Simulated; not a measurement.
LO phonon frequency at X of rock-salt TiN at several levels of theory

No measured value is used here.

```csv
level (code),value (cm⁻¹),cell (Å³/atom)
LDA,579,9.08
PBE,…,9.58
PBEsol,564,9.29
r²SCAN,565,9.48
```

Task: Fill in the missing entries.

Result: 
- PBE, value (cm⁻¹): 543

Each level is taken at its own relaxed cell. Cutoffs differ between the levels. The program's density-functional and Hartree–Fock values are scalar-relativistic unless marked +SOC, with PAW data made under PBE.
